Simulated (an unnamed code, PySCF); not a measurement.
Complex: CH4 (SMILES C) (first 5 atoms) with C2H4 (SMILES C=C); geometry from B3LYP-D3(BJ)/def2-TZVP, rigid monomers moved along the line of their centres of mass till C1···H10 is 3.46 Å.
(charge 0, multiplicity 1):
```xyz
11

C     -0.02385     0.00879    -0.10416
H     -0.36699     1.00581    -0.37762
H      0.89607     0.08771     0.47345
H     -0.78793    -0.48644     0.49343
H      0.16272    -0.57005    -1.00766
C      0.24395    -0.63367     4.17702
C     -0.19296     0.61481     4.10667
H      0.42081    -1.12292     5.12727
H      0.44297    -1.21724     3.28653
H     -0.36907     1.10260     3.15595
H     -0.39210     1.19935     4.99679
```

Counterpoise-corrected where a basis set is named; no monomer relaxation.

Rows in 6-31G* carry no dispersion term and start afresh at each structure (6-31G* with six Cartesian d functions).

The values were computed with the unnamed code; PySCF for 6-31G* rows, the dispersion terms. Each number belongs to the level named beside it.

### Question
One of these levels gives -27.7 meV for the interaction energy. Name it.
A. HF/6-31G*
B. PBE/def2-TZVPPD
C. B3LYP-D3(BJ)/def2-TZVPPD

### Answer
C, B3LYP-D3(BJ)/def2-TZVPPD. The others give 3.1 (HF/6-31G*), -14.1 (PBE/def2-TZVPPD)
